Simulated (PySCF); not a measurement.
# C3H4N2 (SMILES C=C(N)C#N) at 5 levels

Wanted: a comparison of 5 runs (HF/STO-3G, HF/3-21G, B3LYP/6-31G*, PBE0/def2-SVP, CCSD/pcseg-1) of C3H4N2. 

The results are computed with PySCF 2.14.0.

### Step 1. The molecule

C3H4N2 has 9 atoms, charge 0, and is taken as a singlet. As SMILES, `C=C(N)C#N`. The coordinates come from a PBE0-D4/def2-TZVP relaxation. This is one conformer, not always the lowest.

Bond lengths: C1–C2 1.338 Å, C2–N3 1.384 Å, C2–C4 1.436 Å, C4–N5 1.151 Å, C1–H6 1.079 Å, C1–H7 1.083 Å, N3–H8 1.007 Å, N3–H9 1.007 Å. Angles: C1–C2–N3 126.6°, C1–C2–C4 119.2°, N3–C2–C4 114.2°, C2–C4–N5 178.5°, C2–C1–H6 120.3°, C2–C1–H7 121.1°, C2–N3–H8 115.8°, C2–N3–H9 115.1°, H6–C1–H7 118.5°, H8–N3–H9 113.3°.

### Step 2. Energy and forces at HF/STO-3G (run 1)

The input, input.py:

```python
import pyscf.grad
from pyscf import gto, scf

system = gto.M(
    atom='''
C      1.337359     2.053943    -0.462227
C     -0.043842    -0.040440    -0.151556
N      0.605657    -2.137847     1.268006
C     -2.399196    -0.280246    -1.475876
N     -4.309709    -0.498321    -2.491604
H      0.711293     3.521883    -1.731934
H      3.115969     2.303765     0.518919
H     -0.846975    -3.154142     1.957945
H      1.996496    -1.855900     2.536012
''',
    charge=0,
    unit='bohr',
    basis='sto-3g',
    verbose=4,
    max_memory=1860,
    spin=0,
)

calc0 = scf.RHF(system)
calc0.conv_tol = 1e-10
calc0.kernel()
if not calc0.converged:
    calc0 = calc0.newton().run(calc0.mo_coeff, calc0.mo_occ)

energy = calc0.e_tot
print(f'total energy: {energy:.8f} hartree')
grad = calc0.Gradients().kernel()
dip = calc0.dip_moment()
pop, q = calc0.mulliken_pop()
```

On the command line:

```sh
$ OMP_NUM_THREADS=1 python input.py
```

Output:

```text
PySCF version 2.14.0

[... 67 lines left out ...]
converged SCF energy = -221.939722722866
total energy: -221.93972272 hartree
[... 11 lines left out ...]
Dipole moment(X, Y, Z, Debye):  2.02363,  0.21434,  2.54926
[... 39 lines left out ...]
charge of    8H =      0.19732
```

It took 1.5 s on 1 thread of Arm Neoverse V1, shared host; peak memory 0.12 GiB.

### Step 3. Energy and gradient at HF/3-21G (run 2)

The input, calc.py:

```python
# C=C(N)C#N
import pyscf.grad
from pyscf import gto

mol = gto.Mole()
mol.atom = '''
C        0.707700       1.086900      -0.244600
C       -0.023200      -0.021400      -0.080200
N        0.320500      -1.131300       0.671000
C       -1.269600      -0.148300      -0.781000
N       -2.280600      -0.263700      -1.318500
H        0.376400       1.863700      -0.916500
H        1.648900       1.219100       0.274600
H       -0.448200      -1.669100       1.036100
H        1.056500      -0.982100       1.342000
'''
mol.basis = '3-21g'
mol.charge = 0
mol.max_memory = 1860
mol.spin = 0
mol.verbose = 3
mol.build()

mf = mol.RHF()
mf.conv_tol = 1e-10
mf.kernel()
if not mf.converged:
    mf = mf.newton().run(mf.mo_coeff, mf.mo_occ)

e_final = mf.e_tot
print('Final energy', e_final)
grad = mf.Gradients().kernel()
mf.analyze()
```

On the command line:

```sh
$ OMP_NUM_THREADS=1 python calc.py
```

Output:

```text
converged SCF energy = -223.538386436314
[... 13 lines left out ...]
MO #4   energy= -11.2313665482299  occ= 2
[... 6 lines left out ...]
MO #11  energy= -0.690633263782237 occ= 2
[... 6 lines left out ...]
MO #18  energy= -0.33796014351454  occ= 2
[... 6 lines left out ...]
MO #25  energy= 0.357849174928954  occ= 0
[... 6 lines left out ...]
MO #32  energy= 1.00350157243297   occ= 0
[... 6 lines left out ...]
MO #39  energy= 1.26160231890999   occ= 0
[... 6 lines left out ...]
MO #46  energy= 1.56032676200117   occ= 0
[... 6 lines left out ...]
MO #53  energy= 3.27898557917284   occ= 0
[... 10 lines left out ...]
Dipole moment(X, Y, Z, Debye):  2.53260,  0.26493,  3.09158
```

Wall time 1.7 s (1 thread of Arm Neoverse V1, shared host); peak memory 0.13 GiB.

Runs 3 to 4 aren't shown in full; the table further down has their settings and results.

### Step 4. A single-point energy at CCSD/pcseg-1 (run 5)

The input, job.py:

```python
# C=C(N)C#N
from pyscf import gto, scf, cc

mol = gto.M(
    atom=[
    ('C', (0.707700, 1.086900, -0.244600)),
    ('C', (-0.023200, -0.021400, -0.080200)),
    ('N', (0.320500, -1.131300, 0.671000)),
    ('C', (-1.269600, -0.148300, -0.781000)),
    ('N', (-2.280600, -0.263700, -1.318500)),
    ('H', (0.376400, 1.863700, -0.916500)),
    ('H', (1.648900, 1.219100, 0.274600)),
    ('H', (-0.448200, -1.669100, 1.036100)),
    ('H', (1.056500, -0.982100, 1.342000)),
],
    max_memory=1860,
    charge=0,
    basis='pcseg-1',
    verbose=4,
)

mf = scf.RHF(mol)
mf.conv_tol = 1e-10
mf.kernel()
if not mf.converged:
    mf = mf.newton().run(mf.mo_coeff, mf.mo_occ)

mycc = cc.CCSD(mf, frozen=5)
mycc.kernel()
e_tot = mycc.e_tot
print(f'total energy: {e_tot:.8f} hartree')
mf.analyze()
```

On the command line:

```sh
$ OMP_NUM_THREADS=1 python job.py
```

Output:

```text
PySCF version 2.14.0

[... 100 lines left out ...]
total energy: -225.47743280 hartree
[... 14 lines left out ...]
MO #6   energy= -1.27148581505874  occ= 2
[... 11 lines left out ...]
MO #18  energy= -0.350781914965291 occ= 2
[... 11 lines left out ...]
MO #30  energy= 0.609000006347586  occ= 0
[... 11 lines left out ...]
MO #42  energy= 0.939985889403284  occ= 0
[... 11 lines left out ...]
MO #54  energy= 1.67437070782291   occ= 0
[... 11 lines left out ...]
MO #66  energy= 2.26736430094268   occ= 0
[... 11 lines left out ...]
MO #78  energy= 2.82979181336476   occ= 0
[... 11 lines left out ...]
MO #90  energy= 3.96120422243192   occ= 0
[... 102 lines left out ...]
Dipole moment(X, Y, Z, Debye):  2.99047,  0.24271,  3.06681
```

Wall time 33 s (1 thread of Arm Neoverse V1, shared host); peak memory 0.51 GiB.

### Step 5. Overview of the runs

```
run                               level  integration grid      task  energy (Eh)  dipole moment (D) of the reference  HOMO energy (eV)  LUMO energy (eV)  wall time
  1                           HF/STO-3G                 –  gradient  -221.939723                                3.26             -7.48              6.60      1.5 s
  2                            HF/3-21G                 –  gradient  -223.538386                                4.01             -9.20              3.34      1.7 s
  3  B3LYP/6-31G* (spherical functions)                 5  gradient  -226.177277                                4.06             -6.35             -0.76       41 s
  4                       PBE0/def2-SVP                 5  gradient  -225.752285                                4.03             -6.77             -0.78       40 s
  5                        CCSD/pcseg-1                 –    energy  -225.477433                                4.29             -9.55              2.75       33 s
```

### Step 6. What came out

| quantity | value |
| --- | --- |
| run 5: total energy | -225.47743 Eh |
| run 5: dipole moment (Hartree–Fock density) | 4.29 D |
| run 5: HOMO energy (Hartree–Fock orbitals) | -9.55 eV |
| run 5: LUMO energy (Hartree–Fock orbitals) | 2.75 eV |
| run 5: HOMO–LUMO gap (Hartree–Fock orbitals) | 12.30 eV |
| run 5: correlation energy (5 core orbitals frozen) | -741.4 mEh |
| run 5: T1 diagnostic | 0.013 |

In words: Over runs 1, 2, 3, 4 the dipole moment (its size) runs from 3.26 D (HF/STO-3G) to 4.06 D (B3LYP/6-31G*). The two ends differ in method and basis. Over runs 1, 2, 3, 4 the HOMO–LUMO gap runs from 5.59 eV (B3LYP/6-31G*) to 14.08 eV (HF/STO-3G). Totals of different functionals can't be ranked against each other. In run 1 the basis is minimal, so the values are rough. All runs together took 1.9 min, the longest 41 s.
